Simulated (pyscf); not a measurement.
Structures and frequencies: ωB97X-D3(BJ)/def2-SVP in PySCF.

Problem. For `[OH][SiH3]` + `[OH][In]([Cl])[Cl]` → `[OH][SiH2][O][In]([Cl])[Cl]` + `[H][H]`, a multi-bond step (singlet surface; H–O, In–O, H–Si broken, In–O, H–H, O–Si formed), PBE/def2-TZVP gives ΔE‡ = 5.3 kcal/mol and ΔE = -26.2 kcal/mol (zero: the separated reactants). In which direction and how far do PBE0-D3(BJ)/def2-TZVP, M06-2X/def2-TZVP, ωB97M-D3(BJ)/def2-TZVP move these?

Solution. PBE0-D3(BJ): ΔE‡ = 2.3 kcal/mol, ΔE = -30.1 kcal/mol; M06-2X: ΔE‡ = 0.8 kcal/mol, ΔE = -36.8 kcal/mol; ωB97M-D3(BJ): ΔE‡ = 4.9 kcal/mol, ΔE = -31.2 kcal/mol. PBE's barrier lies over all of them, by 0.4 to 4.5 kcal/mol. Its reaction energy lies over all of them, by 3.9 to 10.6 kcal/mol. On the reactant side the descent ends in an adduct with a In–O, O–Si contact, 23.1 kcal/mol under the separated species and 24.1 kcal/mol under the saddle at ωB97X-D3(BJ)/def2-TZVP. On the product side the descent ends in an adduct of the two products, with an In–O contact inside the indium product, 1.1 kcal/mol under the separated species and 38.1 kcal/mol under the saddle at ωB97X-D3(BJ)/def2-TZVP. What is counted as formed (In–O, O–Si) is already present as a longer contact in the reactant adduct; forming that adduct is a step of its own. What is counted as broken (In–O) persists as a longer contact inside the indium product, and stays there once H₂ has left. At the saddle there is also a short H–Si contact that neither side keeps. At ωB97X-D3(BJ)/def2-TZVP the barrier from the zero used here is 1.0 kcal/mol. HO–SiH₂–O–In(Cl)–Cl is closed into a four-membered ring by a dative In–O contact, which brings In and Si close together without a bond between them. This is the saddle that the search found; another between the same sides may lie lower. Elements past Kr carry the def2 core potentials, without spin-orbit coupling.
